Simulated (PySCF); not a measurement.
Compound: C3H5FS.
Z-matrix (Å and degrees, PBE0-D3(BJ)/def2-SVP geometry), rows numbered from 1:
```
C 
C   1  1.4978
F   2  1.3559  1  111.01
C   2  1.4735  1  122.68  3   142.15
S   2  1.8114  1  119.60  3  -138.38
H   1  1.0970  2  110.64  3   179.51
H   1  1.1017  2  109.53  3   -59.82
H   1  1.0992  2  110.04  3    59.21
H   4  1.0959  2  118.82  5  -107.70
H   4  1.0953  2  116.34  5   107.67
```

Linear response at CAM-B3LYP/def2-SVPD (PySCF, frozen core in the response, non-relativistic).

Static isotropic polarisability: 56.34 au (8.35 Å³), principal values 49.9, 54.7, 64.4 au.

(1) What is the polarisability at 1064 nm and at the sodium D line?

(2) What is the isotropic C6 coefficient between two such molecules, C6 = (3/π)∫α(iω)² dω?

(3) Which effective excitation energy ω̄ makes London's formula C6 = (3/4)α²ω̄ exact here?

(4) How many electrons N does the Slater–Kirkwood formula C6 = (3/4)·√N·α^(3/2) need to give this C6?

(5) What n − 1 at the D line would an ideal gas of it have at 273.15 K and 1 atm (2.6868 × 10¹⁹ cm⁻³), by n − 1 = 2π·N·α′?

(6) How anisotropic is the static polarisability, by Δα² = ½[(α1 − α2)² + (α2 − α3)² + (α3 − α1)²]?

(7) What three-body coefficient follows from the one-pole estimate C9 = (3/4)·α·C6?

(8) What molar refraction at the D line follows from R = (4π/3)·N_A·α′, with α′ the polarisability volume?

(9) The lowest 6 singlets have (eV, f): 4.90, 0.000; 6.47, 0.018; 6.81, 0.029; 7.20, 0.030; 7.46, 0.072; 7.66, 0.013. What share of the static polarisability do they carry in the sum over states α = Σ f/ω²?

Answers

(1) 56.80 au at 1064 nm (+0.8 %), 57.89 au at 589.3 nm (+2.8 %). The rise at 589.3 nm is 3.36 times that at 1064 nm; a pure ω² law gives 3.26. The lowest singlet lies at 253 nm, shorter than both wavelengths.

(2) 1324 au (Eh·bohr⁶) by a ten-point quadrature over imaginary frequencies, which is 791 eV·Å⁶ or 76.3 J·nm⁶/mol.

(3) ω̄ = 4·C6/(3α²) = 0.556 Eh = 15.1 eV. A one-pole form α(ω) = α/(1 − ω²/ω̄²) fitted to the 1064 nm value gives 12.9 eV. London's choice of the ionisation energy (9.33 eV, ΔSCF at the same level) gives C6 = 816 au, 38 % too low.

(4) N = (4·C6/3)²/α³ = 17.4; the species has 48 electrons in all.

(5) 14.48 × 10⁻⁴, a formal value whether or not that pressure can be reached.

(6) Δα = 12.8 au, or 0.23 of the isotropic value.

(7) 56000 au. This is an estimate from the two numbers above, not a computed integral.

(8) α′ = 8.58 Å³ gives R = 21.64 cm³/mol, for isolated, non-vibrating species.

(9) 2.37 au, 4.2 % of α; the largest term, 0.96 au, is that of the state at 7.46 eV. Their oscillator strengths add up to 0.16. Higher states carry the rest.

Run times: of two timed runs behind this (TDDFT CAM-B3LYP/def2-SVPD; inputs of 10 atoms), the shorter needed 23 s of wall time and the longer 41 s, on one thread (processor not recorded).
